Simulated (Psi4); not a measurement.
# AlNH3 (SMILES [NH2][AlH]): UMP2/cc-pCVTZ (density fitting, density fitting for correlation, sweep point 3)

Aim: the vertical ionisation energy of AlNH3 at UMP2/cc-pCVTZ (density fitting, density fitting for correlation, sweep point 3), from 2 runs. Input form: a Python script.

The calculation is run with Psi4 1.11.

### Step 1. The structure to begin with

AlNH3: 5 atoms, total charge 0, spin state doublet. SMILES: `[NH2][AlH]`. The coordinates come from a PBE0-D4/def2-TZVP relaxation. This is one conformer, not always the lowest.

Bond lengths: N1–Al2 1.774 Å, N1–H3 1.007 Å, N1–H4 1.009 Å, Al2–H5 1.604 Å. Angles: N1–Al2–H5 115.7°, Al2–N1–H3 125.4°, Al2–N1–H4 124.3°, H3–N1–H4 110.2°.

### Step 2. The energy at UMP2/cc-pCVTZ (density fitting, density fitting for correlation, sweep point 3)

calc.py

```python
import psi4

psi4.set_memory('1600 MB')
psi4.set_num_threads(1)
psi4.set_output_file('output.dat', False)

geom = psi4.geometry("""
0 2
N     -0.116600    -0.660800     0.175100
Al     0.836600     0.833900     0.120800
H      0.148500    -1.505300     0.655500
H     -1.010300    -0.782800    -0.277400
H      0.191800     2.041400    -0.715400
units angstrom
symmetry c1
""")

psi4.set_options({
    'reference': 'uhf',
    'puream': True,
    'scf_type': 'df',
    'num_frozen_docc': 0,
    'maxiter': 100,
})

e_tot, wfn = psi4.energy("mp2/cc-pCVTZ", return_wfn=True)
print(f'mp2/cc-pCVTZ energy: {e_tot:.10f} Eh')
for k, v in sorted(psi4.core.scalar_variables().items()):
    print(f'{k:45s} {v:18.10f}')
```

On the command line:

```sh
$ python calc.py
```

output.dat:

```text
[...]
  Running in c1 symmetry.
[...]
  Nuclear repulsion =   46.235092034097001
[...]
  Multiplicity = 2
[...]
  Nalpha       = 12
  Nbeta        = 11
[...]
    Number of basis functions: 144
[...]
   @DF-UHF iter   1:  -298.01852489691322   -7.13559e-01   3.69854e-03 DIIS/ADIIS
[...]
   @DF-UHF iter  14:  -298.14571274261243   -1.31308e-11   7.34456e-09 DIIS
[...]
   @S^2 Observed:                7.549463731E-01
[...]
    Orbital Energies [Eh]
    ---------------------
    Alpha Occupied:
       1A    -58.471192     2A    -15.522531     3A     -4.885333
       4A     -3.201508     5A     -3.197027     6A     -3.195425
       7A     -1.105797     8A     -0.638041     9A     -0.598704
      10A     -0.473376    11A     -0.397291    12A     -0.298405
    Alpha Virtual:
      13A      0.056399    14A      0.109484    15A      0.151834
      16A      0.188934    17A      0.207133    18A      0.214639
      19A      0.257667    20A      0.279107    21A      0.293740
      22A      0.303904    23A      0.318333    24A      0.353644
      25A      0.382968    26A      0.530439    27A      0.558442
[...]
  @DF-UHF Final Energy:  -298.14571274261243
   => Energetics <=
    Nuclear Repulsion Energy =             46.2350920340970006
    One-Electron Energy =                -505.1815486043487908
    Two-Electron Energy =                 160.8007438276393088
    Total Energy =                       -298.1457127426124316
  UHF NO Occupations:
  HONO-2 :   10  A 1.9995133
  HONO-1 :   11  A 1.9981325
[...]
 Multipole Moments:
 ------------------------------------------------------------------------------------
     Multipole            Electronic (a.u.)      Nuclear  (a.u.)        Total (a.u.)
 ------------------------------------------------------------------------------------
 L = 1.  Multiply by 2.5417464519 to convert [e a0] to [Debye]
 Dipole X            :          2.1875801           -2.2703034           -0.0827233
 Dipole Y            :          1.1395766           -1.5586141           -0.4190375
 Dipole Z            :          0.7768534           -0.6584655            0.1183879
 Magnitude           :                                                    0.4432282
[...]
```

On the terminal:

```text
mp2/cc-pCVTZ energy: -298.7922806201 Eh
CURRENT CORRELATION ENERGY                         -0.6465678774
CURRENT ENERGY                                   -298.7922806201
CURRENT REFERENCE ENERGY                         -298.1457127426
CUSTOM SCS-MP2 CORRELATION ENERGY                  -0.6408396437
CUSTOM SCS-MP2 TOTAL ENERGY                      -298.7865523863
DD SOLVATION ENERGY                                 0.0000000000
HF KINETIC ENERGY                                 298.0646558480
HF POTENTIAL ENERGY                              -596.2103685906
HF TOTAL ENERGY                                  -298.1457127426
HF VIRIAL RATIO                                     2.0002719440
MP2 CORRELATION ENERGY                             -0.6465678774
MP2 DOUBLES ENERGY                                 -0.6465678774
MP2 OPPOSITE-SPIN CORRELATION ENERGY               -0.4907504052
MP2 SAME-SPIN CORRELATION ENERGY                   -0.1558174722
MP2 SINGLES ENERGY                                 -0.0000000000
MP2 TOTAL ENERGY                                 -298.7922806201
NUCLEAR REPULSION ENERGY                           46.2350920341
ONE-ELECTRON ENERGY                              -505.1815486043
PCM POLARIZATION ENERGY                             0.0000000000
PE ENERGY                                           0.0000000000
SCF ITERATION ENERGY                             -298.1457127426
SCF ITERATIONS                                     14.0000000000
SCF TOTAL ENERGY                                 -298.1457127426
SCS-MP2 CORRELATION ENERGY                         -0.6408396437
SCS-MP2 TOTAL ENERGY                             -298.7865523863
TWO-ELECTRON ENERGY                               160.8007438276
```

It took 2.4 s on 1 thread of Intel Xeon 6975P-C (Granite Rapids), shared host; peak memory 0.34 GiB.

### Step 3. The singlet cation at the same level

alh3n.py

```python
import psi4

psi4.set_memory('1600 MB')
psi4.set_num_threads(1)
psi4.set_output_file('output.dat', False)

m = psi4.geometry("""
1 1
N     -0.116600    -0.660800     0.175100
Al     0.836600     0.833900     0.120800
H      0.148500    -1.505300     0.655500
H     -1.010300    -0.782800    -0.277400
H      0.191800     2.041400    -0.715400
symmetry c1
""")

psi4.set_options({
    'basis': 'cc-pCVTZ',
    'puream': True,
    'scf_type': 'df',
    'num_frozen_docc': 0,
})

e = psi4.energy("mp2", molecule=m)
print(f'mp2 energy: {e:.10f} Eh')
for k, v in sorted(psi4.core.scalar_variables().items()):
    print(f'{k:45s} {v:18.10f}')
```

On the command line:

```sh
$ python alh3n.py
```

output.dat:

```text
[...]
  Running in c1 symmetry.
[...]
  Nuclear repulsion =   46.235092034097001
[...]
  Multiplicity = 1
[...]
  Nalpha       = 11
  Nbeta        = 11
[...]
    Number of basis functions: 144
[...]
   @DF-RHF iter   1:  -297.74344574503448   -4.38480e-01   3.60490e-03 ADIIS/DIIS
[...]
   @DF-RHF iter  11:  -297.86759785683444   -1.02887e-11   2.84277e-09 DIIS
[...]
    Orbital Energies [Eh]
    ---------------------
    Doubly Occupied:
       1A    -58.787773     2A    -15.743080     3A     -5.194783
       4A     -3.508676     5A     -3.507879     6A     -3.506289
       7A     -1.315985     8A     -0.845071     9A     -0.813432
      10A     -0.695272    11A     -0.610447
[...]
  @DF-RHF Final Energy:  -297.86759785683444
   => Energetics <=
    Nuclear Repulsion Energy =             46.2350920340970006
    One-Electron Energy =                -499.1480056863026675
    Two-Electron Energy =                 155.0453157953712378
    Total Energy =                       -297.8675978568344362
[...]
 Multipole Moments:
 ------------------------------------------------------------------------------------
     Multipole            Electronic (a.u.)      Nuclear  (a.u.)        Total (a.u.)
 ------------------------------------------------------------------------------------
 L = 1.  Multiply by 2.5417464519 to convert [e a0] to [Debye]
 Dipole X            :          3.4868484           -2.2703034            1.2165450
 Dipole Y            :          2.1540282           -1.5586141            0.5954141
 Dipole Z            :          1.1052846           -0.6584655            0.4468191
 Magnitude           :                                                    1.4262352
[...]
```

On the terminal:

```text
mp2 energy: -298.5100557508 Eh
CURRENT CORRELATION ENERGY                         -0.6424578940
CURRENT ENERGY                                   -298.5100557508
CURRENT REFERENCE ENERGY                         -297.8675978568
CUSTOM SCS-MP2 CORRELATION ENERGY                  -0.6382182230
CUSTOM SCS-MP2 TOTAL ENERGY                      -298.5058160798
DD SOLVATION ENERGY                                 0.0000000000
HF KINETIC ENERGY                                 297.6407752724
HF POTENTIAL ENERGY                              -595.5083731293
HF TOTAL ENERGY                                  -297.8675978568
HF VIRIAL RATIO                                     2.0007620682
MP2 CORRELATION ENERGY                             -0.6424578940
MP2 DOUBLES ENERGY                                 -0.6424578940
MP2 OPPOSITE-SPIN CORRELATION ENERGY               -0.4893064519
MP2 SAME-SPIN CORRELATION ENERGY                   -0.1531514421
MP2 SINGLES ENERGY                                 -0.0000000000
MP2 TOTAL ENERGY                                 -298.5100557508
NUCLEAR REPULSION ENERGY                           46.2350920341
ONE-ELECTRON ENERGY                              -499.1480056863
PCM POLARIZATION ENERGY                             0.0000000000
PE ENERGY                                           0.0000000000
SCF ITERATION ENERGY                             -297.8675978568
SCF ITERATIONS                                     11.0000000000
SCF TOTAL ENERGY                                 -297.8675978568
SCS-MP2 CORRELATION ENERGY                         -0.6382182230
SCS-MP2 TOTAL ENERGY                             -298.5058160798
TWO-ELECTRON ENERGY                               155.0453157954
```

It took 2.1 s on 1 thread of Intel Xeon 6975P-C (Granite Rapids), shared host; peak memory 0.33 GiB.

### Step 4. Results

At UMP2/cc-pCVTZ (density fitting, density fitting for correlation, sweep point 3):

```
                                                                 quantity          value
                                              doublet AlNH3: total energy  -298.79228 Eh
doublet AlNH3: HOMO energy (Hartree–Fock orbitals) (highest over α and β)       -8.12 eV
 doublet AlNH3: LUMO energy (Hartree–Fock orbitals) (lowest over α and β)        1.27 eV
                                        doublet AlNH3: correlation energy     -646.6 mEh
                         doublet AlNH3: ⟨S²⟩ of the reference determinant          0.755
                                             singlet cation: total energy  -298.51006 Eh
                      singlet cation: HOMO energy (Hartree–Fock orbitals)      -16.61 eV
                      singlet cation: LUMO energy (Hartree–Fock orbitals)       -7.00 eV
                    singlet cation: HOMO–LUMO gap (Hartree–Fock orbitals)        9.61 eV
                                       singlet cation: correlation energy     -642.5 mEh
                       vertical ionisation energy (to the singlet cation)       7.680 eV
```

In words: The vertical ionisation energy comes to 7.68 eV (741 kJ/mol). Only the singlet of the ionised species was computed; a triplet could lie lower.
